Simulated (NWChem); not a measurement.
**Correlation energy of trifluoromethane (CHF₃)**

SMILES: FC(F)F
```xyz
5

F      0.0778    -0.6307     1.0784
C     -0.3318     0.0262     0.0000
F      0.0778    -0.6307    -1.0784
F      0.2246     1.2314     0.0000
H     -1.4316     0.1128     0.0000
```
Charge 0, spin multiplicity 1.

Everything below was run with NWChem. Structure: optimised with PBE0/def2-SVP, a minimum by its harmonic frequencies.

Basis set: def2-SVP. Each correlation energy counts from its own Hartree-Fock reference.

The correlated methods keep 4 core orbitals frozen. Coupled-cluster values serve here as a point of comparison, not as the truth.

### Question
One of these methods gave a correlation energy of -682.6 mHa. Which?
(A) CR-CCSD[T]
(B) MP2
(C) SCS-MP2
(D) CCSD

### Answer
B, MP2. The others give -657.8 (SCS-MP2), -708.0 (CR-CCSD[T]), -697.0 (CCSD).
